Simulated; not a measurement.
# C3H5O−: energies up the ladder, part 2 of 2

Aim: energies up the ladder, for C3H5O−, with the cost of each level. Charge -1.

Gaussian bases. Earlier steps stand in the parts before.

## 6. Single point, r2SCAN-D4/def2-TZVPPD

File input.yaml:

```yaml
crystal:
  periodic: [false, false, false]
  atoms:
    - { symbol: C, position_ang: [-1.56444406, 0.12459683, 0.50404606] }
    - { symbol: C, position_ang: [-0.26292472, -0.59466235, 0.65055553] }
    - { symbol: C, position_ang: [0.85028546, -0.26842666, -0.08900698] }
    - { symbol: O, position_ang: [1.00048592, 0.62723867, -0.9712286] }
    - { symbol: H, position_ang: [-2.39865942, -0.5220902, 0.18376445] }
    - { symbol: H, position_ang: [-1.44620503, 0.90079307, -0.25816439] }
    - { symbol: H, position_ang: [-1.90564511, 0.62359564, 1.42673028] }
    - { symbol: H, position_ang: [-0.17738624, -1.40972642, 1.3657282] }
    - { symbol: H, position_ang: [1.7387032, -0.91128858, 0.15052545] }
total_charge: -1
basis:
  gaussian: { orbitals: def2-TZVPPD.json }
hamiltonian:
  xc: r2scan
  dispersion: d4
```

Started as:

```
$ dft run input.yaml --threads 4 --pin off --max-ram 10240MiB --backend cpu --events-out ev --progress --plain --runs-dir out
```

The program printed:

```text
Warning: RAYON_NUM_THREADS=4 ignored (pool sized by the plan → 4); use --threads N
Engine: dft, x86_64-unknown-linux-gnu
Functional definition: r2SCAN
  parameter k0 = 0.174
  parameter k1 = 0.065
  parameter a1 = 4.9479
  exchange = r2scan_x(k0 = k0, k1 = k1, a1 = a1)
  correlation = r2scan_c
1001 factors; their error is unknown
mean field evaluation 1: about -5233.4632 eV, gradient 4.7e1 eV
mean field evaluation 2: about -5225.6916 eV, gradient 7.1e1 eV
mean field evaluation 4: about -5238.6387 eV, gradient 3.5e0 eV
mean field evaluation 8: about -5238.6752 eV, gradient 3.5e-1 eV
mean field evaluation 16: about -5238.6434 eV, gradient 2.3e-4 eV
mean field -5238.64336083 eV, -192.5165926306 hartree, gradient 1.3e-5 eV, S^2 0.000000; 0 other end points of the search recorded, 0 dependent functions left out
reference -5238.64337697 eV, -192.5165932236 hartree; 16, 16 occupied and 220, 220 virtual orbitals, 1001 factors
Total energy: -5238.68375342 eV, -192.5180770308 hartree
```

Wall time 2.1 s (4 threads of Intel Xeon Platinum 8375C at 2.90GHz (Ice Lake), shared host); peak memory 0.28 GiB.

## 7. Single point, B3LYP-D4/def2-TZVPPD

input.yaml: that of step 6 with these lines changed.

```diff
@@ -16,3 +16,3 @@
 hamiltonian:
-  xc: r2scan
+  xc: { name: B3LYP }
   dispersion: d4
```

Started as:

```
$ dft run input.yaml --threads 4 --pin off --max-ram 10240MiB --backend cpu --events-out ev --progress --plain --runs-dir out
```

The program printed:

```text
Warning: RAYON_NUM_THREADS=4 ignored (pool sized by the plan → 4); use --threads N
[... 1 set-up line as earlier in the session ...]
Functional definition: B3LYP
  parameter a0 = 0.2
  parameter ax = 0.72
  parameter ac = 0.81
  exchange = (1 - a0 - ax)*slater_x + ax*b88_x + a0*exact_x
  correlation = (1 - ac)*vwn_rpa_c + ac*lyp_c
1001 factors; their error is unknown
mean field evaluation 1: about -5237.3831 eV, gradient 4.4e1 eV
mean field evaluation 2: about -5231.6800 eV, gradient 6.5e1 eV
mean field evaluation 4: about -5241.8509 eV, gradient 6.3e0 eV
mean field evaluation 8: about -5241.9168 eV, gradient 5.9e-1 eV
mean field evaluation 16: about -5241.9173 eV, gradient 3.1e-5 eV
mean field -5241.91727878 eV, -192.6369068960 hartree, gradient 3.1e-5 eV, S^2 0.000000; 0 other end points of the search recorded, 0 dependent functions left out
reference -5241.91756004 eV, -192.6369172322 hartree; 16, 16 occupied and 220, 220 virtual orbitals, 1001 factors
Total energy: -5242.17474292 eV, -192.6463685287 hartree
```

It took 1.7 s on 4 threads of Intel Xeon Platinum 8375C at 2.90GHz (Ice Lake), shared host; peak memory 0.5 GiB.

## 8. Single point, wB97M-V/def2-TZVPPD

input.yaml: that of step 7 with these lines changed.

```diff
@@ -16,3 +16,2 @@
 hamiltonian:
-  xc: { name: B3LYP }
-  dispersion: d4
+  xc: { name: wB97M-V }
```

Started as:

```
$ dft run input.yaml --threads 4 --pin off --max-ram 10240MiB --backend cpu --events-out ev --progress --plain --runs-dir out
```

The program printed, cut to the lines that bear on the results:

```text
Warning: RAYON_NUM_THREADS=4 ignored (pool sized by the plan → 4); use --threads N
[...]
Functional definition: wB97M-V
[...]
  gx(w, u) = 1 - cx + cx01*u + cx10*w
  gss(w, u) = css00 + css04*u^4 + css10*w + css20*w^2 + css43*w^4*u^3
  gos(w, u) = cos00 + cos10*w + (cos20 + cos21*u)*w^2 + (cos60 + cos61*u)*w^6
[...]
      + integral(e_c_pw_mod_opposite_spin*gos(b97_w_opposite, b97_u_opposite)) + vv10(b, c)
1001 factors; their error is unknown
323 factors; integrals over basis functions are off by at most 2.5e-5 eV
[...]
mean field -5239.33691441 eV, -192.5420802544 hartree, gradient 3.7e-5 eV, S^2 0.000000; 0 other end points of the search recorded, 0 dependent functions left out
reference -5239.33697497 eV, -192.5420824800 hartree; 16, 16 occupied and 220, 220 virtual orbitals, 1001 factors
Total energy: -5239.33697497 eV, -192.5420824800 hartree
```

It took 4.4 s on 4 threads of Intel Xeon Platinum 8375C at 2.90GHz (Ice Lake), shared host; peak memory 0.68 GiB.

## 9. Single point, B2PLYP/def2-TZVPPD

input.yaml: that of step 8 with these lines changed.

```diff
@@ -16,2 +16,2 @@
 hamiltonian:
-  xc: { name: wB97M-V }
+  xc: { name: B2PLYP }
```

Started as:

```
$ dft run input.yaml --threads 4 --pin off --max-ram 10240MiB --backend cpu --events-out ev --progress --plain --runs-dir out
```

The program printed, cut to the lines that bear on the results:

```text
Warning: RAYON_NUM_THREADS=4 ignored (pool sized by the plan → 4); use --threads N
[...]
Functional definition: B2PLYP
[...]
1377 factors; integrals over basis functions are off by at most 1.1e-3 eV
[...]
mean field -5230.52661856 eV, -192.2183078537 hartree, gradient 9.4e-6 eV, S^2 0.000000; 0 other end points of the search recorded, 0 dependent functions left out
4 core orbitals not correlated: weight in the atoms' cores, before any rotation towards them, 1.000 or more for the frozen orbitals, at most 0.000 for the correlated occupied ones
reference -5230.52679096 eV, -192.2183141893 hartree; 12, 12 occupied and 220, 220 virtual orbitals, 1377 factors
second order -25.31630909 eV of doubles, -0.00000000 eV of singles
Total energy: -5237.36219441 eV, -192.4695106330 hartree
```

Wall time 3 s (4 threads of Intel Xeon Platinum 8375C at 2.90GHz (Ice Lake), shared host); peak memory 0.6 GiB.

## 10. Single point, LDA/def2-TZVPPD

input.yaml: that of step 9 with these lines changed.

```diff
@@ -16,2 +16,2 @@
 hamiltonian:
-  xc: { name: B2PLYP }
+  xc: lda
```

Started as:

```
$ dft run input.yaml --threads 4 --pin off --max-ram 10240MiB --backend cpu --events-out ev --progress --plain --runs-dir out
```

The program printed:

```text
Warning: RAYON_NUM_THREADS=4 ignored (pool sized by the plan → 4); use --threads N
[... 1 set-up line as earlier in the session ...]
Functional definition: SPW92
  exchange = slater_x
  correlation = pw_c
1001 factors; their error is unknown
mean field evaluation 1: about -5189.9067 eV, gradient 5.5e1 eV
mean field evaluation 2: about -5145.6478 eV, gradient 1.2e2 eV
mean field evaluation 4: about -5196.2437 eV, gradient 2.1e1 eV
mean field evaluation 8: about -5197.1985 eV, gradient 3.7e-1 eV
mean field evaluation 16: about -5197.1721 eV, gradient 1.2e-4 eV
mean field -5197.17212157 eV, -190.9925526980 hartree, gradient 1.4e-5 eV, S^2 0.000000; 0 other end points of the search recorded, 0 dependent functions left out
reference -5197.17216992 eV, -190.9925544748 hartree; 16, 16 occupied and 220, 220 virtual orbitals, 1001 factors
Total energy: -5197.17216992 eV, -190.9925544748 hartree
```

Wall time 0.84 s (4 threads of Intel Xeon Platinum 8375C at 2.90GHz (Ice Lake), shared host); peak memory 0.25 GiB.

## 11. Single point, PBE0-D4/def2-SVPD

input.yaml: that of step 10 with these lines changed.

```diff
@@ -14,4 +14,5 @@
 basis:
-  gaussian: { orbitals: def2-TZVPPD.json }
+  gaussian: { orbitals: def2-SVPD }
 hamiltonian:
-  xc: lda
+  xc: pbe0
+  dispersion: d4
```

Started as:

```
$ dft run input.yaml --threads 4 --pin off --max-ram 10240MiB --backend cpu --events-out ev --progress --plain --runs-dir out
```

The program printed:

```text
Warning: RAYON_NUM_THREADS=4 ignored (pool sized by the plan → 4); use --threads N
[... 2 set-up lines as earlier in the session ...]
  parameter a = 0.25
[... 2 set-up lines as earlier in the session ...]
  exchange = (1 - a)*pbe_x(kappa = kappa, mu = beta*pi^2/3) + a*exact_x
[... 1 set-up line as earlier in the session ...]
1012 factors; their error is unknown
mean field evaluation 1: about -5227.5417 eV, gradient 3.2e1 eV
mean field evaluation 2: about -5225.4851 eV, gradient 4.6e1 eV
mean field evaluation 4: about -5229.8767 eV, gradient 3.4e0 eV
mean field evaluation 8: about -5229.9025 eV, gradient 2.6e-2 eV
mean field evaluation 16: about -5229.8797 eV, gradient 5.7e-5 eV
mean field -5229.87974123 eV, -192.1945355502 hartree, gradient 5.7e-5 eV, S^2 0.000000; 0 other end points of the search recorded, 0 dependent functions left out
reference -5229.87977346 eV, -192.1945367347 hartree; 16, 16 occupied and 107, 107 virtual orbitals, 1012 factors
Total energy: -5230.01353437 eV, -192.1994523577 hartree
```

It took 0.81 s on 4 threads of Intel Xeon Platinum 8375C at 2.90GHz (Ice Lake), shared host; peak memory 0.22 GiB.

## 12. Single point, PBE-D4/def2-SVPD

input.yaml: that of step 11 with these lines changed.

```diff
@@ -16,3 +16,3 @@
 hamiltonian:
-  xc: pbe0
+  xc: pbe
   dispersion: d4
```

Started as:

```
$ dft run input.yaml --threads 4 --pin off --max-ram 10240MiB --backend cpu --events-out ev --progress --plain --runs-dir out
```

The program printed, cut to the lines that bear on the results:

```text
Warning: RAYON_NUM_THREADS=4 ignored (pool sized by the plan → 4); use --threads N
[... 6 set-up lines as earlier in the session ...]
1012 factors; their error is unknown
mean field evaluation 1: about -5225.2918 eV, gradient 4.2e1 eV
mean field evaluation 2: about -5213.9393 eV, gradient 7.9e1 eV
mean field evaluation 4: about -5229.4324 eV, gradient 1.1e1 eV
mean field evaluation 8: about -5229.7092 eV, gradient 1.9e-1 eV
mean field evaluation 16: about -5229.6475 eV, gradient 9.4e-5 eV
mean field -5229.64747862 eV, -192.1860000567 hartree, gradient 1.2e-5 eV, S^2 0.000000; 0 other end points of the search recorded, 0 dependent functions left out
reference -5229.64752042 eV, -192.1860015930 hartree; 16, 16 occupied and 107, 107 virtual orbitals, 1012 factors
Total energy: -5229.80891587 eV, -192.1919327663 hartree
```

Run time: 0.63 s. Hardware: 4 threads of Intel Xeon Platinum 8375C at 2.90GHz (Ice Lake), shared host; peak memory 0.15 GiB.

## 13. Single point, CCSD(T)/def2-TZVPPD

input.yaml: that of step 12 with these lines changed.

```diff
@@ -14,5 +14,4 @@
 basis:
-  gaussian: { orbitals: def2-SVPD }
-hamiltonian:
-  xc: pbe
-  dispersion: d4
+  gaussian: { orbitals: def2-TZVPPD.json }
+correlation:
+  method: ccsd_t
```

Started as:

```
$ dft run input.yaml --threads 4 --pin off --max-ram 10240MiB --backend cpu --events-out ev --progress --plain --runs-dir out
```

The program printed, cut to the lines that bear on the results:

```text
Warning: RAYON_NUM_THREADS=4 ignored (pool sized by the plan → 4); use --threads N
[...]
Functional definition: HF
[...]
1377 factors; integrals over basis functions are off by at most 1.1e-3 eV
[...]
mean field -5208.74081244 eV, -191.4176942460 hartree, gradient 1.8e-6 eV, S^2 0.000000; 0 other end points of the search recorded, 0 dependent functions left out
4 core orbitals not correlated: weight in the atoms' cores, before any rotation towards them, 1.000 or more for the frozen orbitals, at most 0.000 for the correlated occupied ones
reference -5208.74081244 eV, -191.4176942460 hartree; 12, 12 occupied and 220, 220 virtual orbitals, 1377 factors
second order -20.72620816 eV of doubles, -0.00000000 eV of singles
cycle   1  -20.62452923 eV  change    1.0e-1 eV  update   1.2e-1
[...]
cycle  12  -21.29131394 eV  change    5.2e-6 eV  update   1.2e-5
perturbative correction -0.97748534 eV, -0.0359219238 hartree
Total energy: -5231.00961172 eV, -192.2360575252 hartree
```

Run time: 41 s. Hardware: 4 threads of Intel Xeon Platinum 8375C at 2.90GHz (Ice Lake), shared host; peak memory 4.6 GiB.

## 14. Single point, MP2/def2-QZVPPD

input.yaml: that of step 13 with these lines changed.

```diff
@@ -14,4 +14,4 @@
 basis:
-  gaussian: { orbitals: def2-TZVPPD.json }
+  gaussian: { orbitals: def2-QZVPPD.json }
 correlation:
-  method: ccsd_t
+  method: mp2
```

Started as:

```
$ dft run input.yaml --threads 4 --pin off --max-ram 10240MiB --backend cpu --events-out ev --progress --plain --runs-dir out
```

The program printed, cut to the lines that bear on the results:

```text
Warning: RAYON_NUM_THREADS=4 ignored (pool sized by the plan → 4); use --threads N
[...]
[... 1 set-up line as earlier in the session ...]
[...]
2445 factors; integrals over basis functions are off by at most 8.4e-4 eV
[...]
a density is far from that of the atoms, so the factors are made again for it
2459 factors; integrals over basis functions are off by at most 8.4e-4 eV
[...]
mean field -5208.97251704 eV, -191.4262092329 hartree, gradient 2.0e-6 eV, S^2 0.000000; 1 other end points of the search recorded, 0 dependent functions left out
4 core orbitals not correlated: weight in the atoms' cores, before any rotation towards them, 1.000 or more for the frozen orbitals, at most 0.000 for the correlated occupied ones
reference -5208.97251704 eV, -191.4262092329 hartree; 12, 12 occupied and 404, 404 virtual orbitals, 2459 factors
second order -22.06370578 eV of doubles, -0.00000000 eV of singles
Total energy: -5231.03622282 eV, -192.2370354649 hartree
```

Run time: 26 s. Hardware: 4 threads of Intel Xeon Platinum 8375C at 2.90GHz (Ice Lake), shared host; peak memory 1.7 GiB.

## 15. Extrapolation to the basis-set limit

CCSD(T)/CBS estimate, frozen core: MP2 correlation extrapolated, CCSD(T) less MP2 from the smaller set, from def2-TZVPPD and def2-QZVPPD: mean field -5209.0044 eV, total -5233.6015 eV. The exponents are 7.88 (mean field) and 2.97 (correlation).

## 16. Geometries side by side

| level | C1–C2 (Å) | C2–C3 (Å) | C3–O4 (Å) | rotational constants (MHz) | highest frequency (cm⁻¹) | CPU time |
| --- | --- | --- | --- | --- | --- | --- |
| PBE0-D4/def2-TZVPPD | 1.4942 | 1.3757 | 1.2661 | 19867, 5682.9, 4543 | 3134 | 50 s |

Constants are for the commonest isotopes at the equilibrium geometry; times are CPU times of the relaxations.

## 17. Total energies

| level | energy (eV) | CPU time |
| --- | --- | --- |
| PBE-D4/def2-TZVPPD | -5235.4241 | 3.8 s |
| r2SCAN-D4/def2-TZVPPD | -5238.6838 | 7 s |
| B3LYP-D4/def2-TZVPPD | -5242.1747 | 5.8 s |
| wB97M-V/def2-TZVPPD | -5239.3370 | 16 s |
| B2PLYP/def2-TZVPPD | -5237.3622 | 11 s |
| LDA/def2-TZVPPD | -5197.1722 | 2.5 s |
| PBE0-D4/def2-SVPD | -5230.0135 | 2.7 s |
| PBE-D4/def2-SVPD | -5229.8089 | 2.1 s |
| CCSD(T)/def2-TZVPPD | -5231.0096 | 2.7 min |
| MP2/def2-QZVPPD | -5231.0362 | 99 s |
| CCSD(T)/CBS | -5233.6015 | - |

## 18. Summary of results

The summary covers parts 1 to 2.

| quantity | value |
| --- | --- |
| C1–C2 at PBE0-D4/def2-TZVPPD | 1.494 Å |
| C2–C3 at PBE0-D4/def2-TZVPPD | 1.376 Å |
| C3–O4 at PBE0-D4/def2-TZVPPD | 1.266 Å |
| frequencies at PBE0-D4/def2-TZVPPD | 85 to 3134 cm⁻¹ |
| energy at CCSD(T)/CBS | -5233.601 eV |

What this shows: No mode is imaginary, so the geometry is a minimum. These totals serve in differences with atoms or fragments at the same level; alone they don't rank the methods.
